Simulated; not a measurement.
C2H3ClS2, SMILES SC=C(S)Cl: vertical energies of changing the electron count, run with the DFT code, driven from Python.

The script, `ip_c2h3cls2.py`:
```python
"""Removing and adding an electron on C2H3ClS2 at fixed geometry."""

import dft
from ase import Atoms


def energy_of(molecule, charge=0, unpaired=0):
    calc = (
        molecule.calculation()
        .basis(gaussian="def2-SVPD")
        .functional("cam_b3lyp")
    )
    if charge:
        calc = calc.charge(charge)
    if unpaired:
        calc = calc.spin("collinear", total=unpaired)
    report = calc.run(threads=1).report
    if report["published_state_doubts"]:
        print("  doubts:", report["published_state_doubts"])
    return report["free_energy_ev"]

atoms = Atoms(["S", "C", "C", "S", "Cl", "H", "H", "H"], positions=[
    (-0.7683, 0.3573, 1.5013),
    (0.0686, 0.6007, 0.0134),
    (0.3865, -0.3784, -0.8453),
    (0.126, -2.0495, -0.631),
    (1.3164, 0.0272, -2.2806),
    (-0.8538, 1.702, 1.8777),
    (0.3888, 1.6259, -0.2202),
    (-0.572, -1.9423, 0.529),
])
geometry = dft.Crystal.molecule_from_ase(atoms)

# delta-SCF style differences, no relaxation
parent = energy_of(geometry, 0, 0)
cation = energy_of(geometry, 1, 1)
print(f"E(N)   = {parent:.5f} eV")
print(f"E(N-1) = {cation:.5f} eV  (1 unpaired)")
print(f"vertical ionisation energy {cation - parent:.3f} eV")
anion = energy_of(geometry, -1, 1)
print(f"E(N+1) = {anion:.5f} eV  (1 unpaired)")
print(f"vertical electron affinity {parent - anion:.3f} eV" + ("" if anion < parent else " (unbound in this basis)"))
print(f"fundamental gap IP - EA = {cation + anion - 2 * parent:.3f} eV")
```

What does it cost to change the electron count at this fixed geometry?

At this unrelaxed geometry removing an electron costs 8.25 eV and an added one is unbound in this basis (by 0.76 eV).

The output:

`python ip_c2h3cls2.py` gives:
```text
E(N)   = -36303.18097 eV
E(N-1) = -36294.93138 eV  (1 unpaired)
vertical ionisation energy 8.250 eV
E(N+1) = -36302.42322 eV  (1 unpaired)
vertical electron affinity -0.758 eV (unbound in this basis)
fundamental gap IP - EA = 9.007 eV
```

Caveats:
- These settings explore the input space; basis and method may be short of convergence.
- The geometry is a force-field or estimated start, not a minimum of this method, and the basis set is short of its limit. All parts are taken at fixed geometry, without zero-point energy. At an unrelaxed start these energies can be a whole eV from those at the minimum, and a small affinity can change sign.
- A negative electron affinity means that the anion is unbound here; its size hangs on the basis and tends to about zero as the basis grows, and so does its part in any gap built on it.
- Finished in 51 s on 1 thread of Intel(R) Xeon(R) Processor @ 2.30GHz, on a shared host, peak memory 0.8 GiB.
